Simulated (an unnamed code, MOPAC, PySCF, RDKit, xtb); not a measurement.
Dimer: C2H4 (SMILES C=C) (first 6 atoms) with CH2O (SMILES C=O); geometry from B3LYP-D3(BJ)/def2-TZVP, rigid monomers moved along the line of their centres of mass till C2···C7 is 3.75 Å.
(charge 0, multiplicity 1):
```xyz
10

C     -0.64136    -0.46970     0.31486
C      0.20910     0.54510     0.24642
H     -0.35364    -1.42339     0.74033
H     -1.65579    -0.38898    -0.05692
H     -0.07440     1.49796    -0.18426
H      1.22467     0.46002     0.61345
C     -0.05618     0.15952     3.96775
O      0.83614    -0.55472     4.33244
H      0.10089     1.23096     3.74043
H     -1.09185    -0.20839     3.83991
```

Interaction energies are E(AB) − E(A) − E(B) at the monomers' geometry in the complex; basis-set methods are counterpoise corrected.

Correlated levels freeze the cores. CBS(a, b) extrapolates the correlation energy as X⁻³ and adds the Hartree–Fock energy of set b. The state that PM7 reach isn't checked; PM7 holds dispersion and hydrogen-bond terms.

Run with the unnamed code (Gaussian orbitals); MOPAC for PM7 (differences of heats of formation); PySCF for the dispersion terms; RDKit for the force fields; xtb for the GFN methods.

| level | interaction energy (meV) |
|---|---|
| MMFF94 | -56.5 |
| PM7 | -46.4 |
| GFN1-xTB | -31.7 |
| HF/aug-cc-pVTZ | -25.7 |
| r2SCAN-D3(BJ)/def2-TZVPPD | -72.4 |
| B3LYP/def2-TZVPPD | -22.2 |
| B3LYP-D4/def2-TZVPPD | -64.2 |
| MP2/CBS(aug-cc-pVDZ, aug-cc-pVTZ) | ? |
| MP2/CBS(aug-cc-pVDZ, aug-cc-pVTZ) + ΔCCSD(T)/aug-cc-pVDZ | ? |

Task: Some entries are withheld; supply them.

Result: 
- MP2/CBS(aug-cc-pVDZ, aug-cc-pVTZ), interaction energy (meV): -65.7
- MP2/CBS(aug-cc-pVDZ, aug-cc-pVTZ) + ΔCCSD(T)/aug-cc-pVDZ, interaction energy (meV): -62.0

The unnamed code is an electronic-structure program.
